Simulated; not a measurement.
**One shape, several levels: singlet AlH3**

Aim: a comparison of 4 runs (PBE0/3-21G, wB97X/3-21G, SVWN5/6-31G*, CCSD/6-31G*) of singlet AlH3. 

The calculation is run with an electronic-structure code.

**1. The structure to begin with**

AlH3 has 4 atoms, charge 0, and is taken as a singlet. As SMILES of the parent species, `[AlH3-]`. The shape comes from GFN2-xTB, which is rough for such elements, and wasn't checked as a minimum. That shape belongs to the parent species and isn't relaxed for this state.

Bond lengths: Al1–H2 1.684 Å, Al1–H3 1.685 Å, Al1–H4 1.685 Å. Angles: H2–Al1–H3 101.1°, H2–Al1–H4 101.1°, H3–Al1–H4 101.1°.

**2. A single-point energy at PBE0/3-21G (run 1)**

The input, in.yaml:

```yaml
crystal:
  periodic: [false, false, false]
  atoms:
    - {symbol: Al, position_ang: [-0.161060, 0.455350, -0.307260]}
    - {symbol: H, position_ang: [0.471920, 0.754070, 1.224440]}
    - {symbol: H, position_ang: [-1.350110, -0.683860, 0.050500]}
    - {symbol: H, position_ang: [1.039250, -0.525560, -0.967690]}
basis:
  gaussian: {orbitals: 3-21G.json}
hamiltonian: {xc: pbe0}
accuracy: high
```

The basis set 3-21G is read from a file made from the Basis Set Exchange's data (not shown).

Started as:

```sh
$ dft run in.yaml --threads 1 --pin off --max-ram 2610MiB --events-out events.jsonl --progress --plain --runs-dir runs
```

The program printed:

```text
Warning: RAYON_NUM_THREADS=1 ignored (pool sized by the plan → 1); use --threads N
Functional definition: PBE0
  name "PBE0"
  parameter a = 0.25
  parameter kappa = 0.804
  parameter beta = 0.06672455060314922
  exchange = (1 - a)*pbe_x(kappa = kappa, mu = beta*pi^2/3) + a*exact_x
  correlation = pbe_c(beta = beta)
371 factors; integrals over basis functions are off by at most 3.3e-9 eV
mean field evaluation 1: about -6602.4523 eV, gradient 1.1e1 eV
mean field evaluation 2: about -6602.8354 eV, gradient 7.5e0 eV
mean field evaluation 4: about -6603.1578 eV, gradient 3.7e-1 eV
mean field evaluation 8: about -6603.1525 eV, gradient 6.3e-3 eV
mean field evaluation 16: about -6603.1525 eV, gradient 3.9e-8 eV
mean field -6603.15247771 eV, -242.6613777784 hartree, gradient 3.9e-8 eV, S^2 0.000000; 0 other end points of the search recorded, 0 dependent functions left out
reference -6603.15248021 eV, -242.6613778703 hartree; 8, 8 occupied and 11, 11 virtual orbitals, 371 factors
Total energy: -6603.15248021 eV, -242.6613778703 hartree
```

Run time: 0.62 s. Hardware: 1 thread of Arm Neoverse V2, shared host.

**3. The energy at wB97X/3-21G (run 2)**

in.yaml, as its differences from that of step 2:

```diff
@@ -9,3 +9,3 @@
   gaussian: {orbitals: 3-21G.json}
-hamiltonian: {xc: pbe0}
+hamiltonian: {xc: {name: wB97X}}
 accuracy: high
```

The basis set 3-21G is read from a file made from the Basis Set Exchange's data (not shown).

Started as:

```sh
$ dft run in.yaml --threads 1 --pin off --max-ram 2610MiB --events-out events.jsonl --progress --plain --runs-dir runs
```

The program printed:

```text
Warning: RAYON_NUM_THREADS=1 ignored (pool sized by the plan → 1); use --threads N
Functional definition: wB97X
  name "wB97X"
  parameter omega = 0.3/bohr
  parameter cx = 0.157706
  parameter cx1 = 0.726479
  parameter cx2 = 1.04760
  parameter cx3 = -5.70635
  parameter cx4 = 13.2794
  parameter css1 = -4.33879
  parameter css2 = 18.2308
  parameter css3 = -31.7430
  parameter css4 = 17.2901
  parameter cos1 = 2.37031
  parameter cos2 = -11.3995
  parameter cos3 = 6.58405
  parameter cos4 = -3.78132
  exchange = spin_sum(e_x_unif_sr(omega)*poly(b97_u_x, 1 - cx, cx1, cx2, cx3, cx4)) + cx*exact_x_sr(omega)
      + exact_x_lr(omega)
  correlation = spin_sum(e_c_pw_same_spin*poly(b97_u_same, 1, css1, css2, css3, css4))
      + integral(e_c_pw_opposite_spin*poly(b97_u_opposite, 1, cos1, cos2, cos3, cos4))
371 factors; integrals over basis functions are off by at most 3.3e-9 eV
164 factors; integrals over basis functions are off by at most 2.5e-9 eV
mean field evaluation 1: about -6605.6602 eV, gradient 8.6e0 eV
mean field evaluation 2: about -6606.1388 eV, gradient 2.0e0 eV
mean field evaluation 4: about -6606.1579 eV, gradient 5.0e-1 eV
mean field evaluation 8: about -6606.1559 eV, gradient 2.0e-2 eV
mean field evaluation 16: about -6606.1559 eV, gradient 1.5e-7 eV
mean field -6606.15594124 eV, -242.7717530274 hartree, gradient 8.3e-9 eV, S^2 0.000000; 0 other end points of the search recorded, 0 dependent functions left out
reference -6606.15593833 eV, -242.7717529204 hartree; 8, 8 occupied and 11, 11 virtual orbitals, 371 factors
Total energy: -6606.15593833 eV, -242.7717529204 hartree
```

Run time: 3.3 s. Hardware: 1 thread of Arm Neoverse V2, shared host; peak memory 0.19 GiB.

Run 3 isn't shown in full; the table further down has it.

**4. The energy at CCSD/6-31G(d) (spherical functions) (run 4)**

The input, input.yaml:

```yaml
crystal:
  periodic: [false, false, false]
  atoms:
    - {symbol: Al, position_ang: [-0.161060, 0.455350, -0.307260]}
    - {symbol: H, position_ang: [0.471920, 0.754070, 1.224440]}
    - {symbol: H, position_ang: [-1.350110, -0.683860, 0.050500]}
    - {symbol: H, position_ang: [1.039250, -0.525560, -0.967690]}
basis:
  gaussian:
    orbitals: 6-31G_st_-spherical.json
magnetization:
  spin_polarized: false
  initial_magnetization: 0
correlation:
  method: ccsd
  frozen_orbitals: {Al: 5, H: 0}
accuracy: high
scf:
  omitted_lower_state_checks: [cluster_reference, increment]
```

The basis set 6-31G* is read from a file made from the Basis Set Exchange's data (not shown).

Started as:

```sh
$ dft run input.yaml --threads 1 --pin off --max-ram 2610MiB --events-out events.jsonl --progress --plain --runs-dir runs
```

The program printed:

```text
Warning: RAYON_NUM_THREADS=1 ignored (pool sized by the plan → 1); use --threads N
Functional definition: HF
  name "HF"
  exchange = exact_x
  correlation = 0
these checks for a lower state are left out or cut short: cluster_reference, increment
453 factors; integrals over basis functions are off by at most 3.8e-9 eV
mean field evaluation 1: about -6626.8527 eV, gradient 9.0e0 eV
mean field evaluation 2: about -6626.8566 eV, gradient 9.0e0 eV
mean field evaluation 4: about -6627.3144 eV, gradient 4.0e-1 eV
mean field evaluation 8: about -6627.3158 eV, gradient 2.4e-7 eV
mean field -6627.31576468 eV, -243.5493621959 hartree, gradient 4.6e-8 eV, S^2 0.000000; 0 other end points of the search recorded, 0 dependent functions left out
5 core orbitals not correlated: weight in the atoms' cores, before any rotation towards them, 1.000 or more for the frozen orbitals, at most 0.000 for the correlated occupied ones
reference -6627.31576468 eV, -243.5493621959 hartree; 3, 3 occupied and 16, 16 virtual orbitals, 453 factors
second order -1.59657855 eV of doubles, -0.00000000 eV of singles
cycle   1  -2.00231228 eV  change   -4.1e-1 eV  update   6.4e-2
cycle   2  -2.24117809 eV  change   -2.4e-1 eV  update   3.0e-2
cycle   3  -2.24514088 eV  change   -4.0e-3 eV  update   6.6e-3
cycle   4  -2.24460966 eV  change    5.3e-4 eV  update   1.7e-3
cycle   5  -2.24455737 eV  change    5.2e-5 eV  update   6.2e-4
cycle   6  -2.24434797 eV  change    2.1e-4 eV  update   1.6e-4
cycle   7  -2.24446042 eV  change   -1.1e-4 eV  update   4.6e-5
cycle   8  -2.24445690 eV  change    3.5e-6 eV  update   1.2e-5
cycle   9  -2.24445089 eV  change    6.0e-6 eV  update   3.4e-6
cycle  10  -2.24445271 eV  change   -1.8e-6 eV  update   9.0e-7
cycle  11  -2.24445299 eV  change   -2.7e-7 eV  update   3.6e-7
cycle  12  -2.24445272 eV  change    2.7e-7 eV  update   2.1e-7
cycle  13  -2.24445271 eV  change    5.6e-9 eV  update   1.0e-7
cycle  14  -2.24445274 eV  change   -2.6e-8 eV  update   5.0e-8
cycle  15  -2.24445271 eV  change    3.1e-8 eV  update   2.6e-8
cycle  16  -2.24445271 eV  change   -2.7e-9 eV  update   1.8e-8
cycle  17  -2.24445251 eV  change    2.0e-7 eV  update   7.3e-8
cycle  18  -2.24445242 eV  change    8.9e-8 eV  update   2.6e-8
cycle  19  -2.24445241 eV  change    9.1e-9 eV  update   6.2e-9
cycle  20  -2.24445241 eV  change   -1.2e-9 eV  update   2.0e-9
cycle  21  -2.24445241 eV  change  -4.7e-10 eV  update  8.4e-10
cycle  22  -2.24445241 eV  change  -1.1e-11 eV  update  2.3e-10
Total energy: -6629.56021709 eV, -243.6318443007 hartree
Checks for a lower state left out: cluster_reference, increment
```

Wall time 0.2 s (1 thread of Arm Neoverse V2, shared host).

**5. Overview of the runs**

| run | level | frozen core orbitals | energy (Eh) | wall time |
| --- | --- | --- | --- | --- |
| 1 | PBE0/3-21G | – | -242.661378 | 0.62 s |
| 2 | wB97X/3-21G | – | -242.771753 | 3.3 s |
| 3 | SVWN5/6-31G* (spherical functions) | – | -243.022633 | 0.54 s |
| 4 | CCSD/6-31G* (spherical functions) | 5 | -243.631844 | 0.2 s |

**6. Results**

```
                                          quantity          value
                               run 4: total energy  -243.63184 Eh
run 4: correlation energy (5 core orbitals frozen)      -82.5 mEh
                              run 4: T1 diagnostic          0.021
```

**Reading.** Totals of different functionals can't be ranked against each other. All runs together took 4.7 s, the longest 3.3 s.
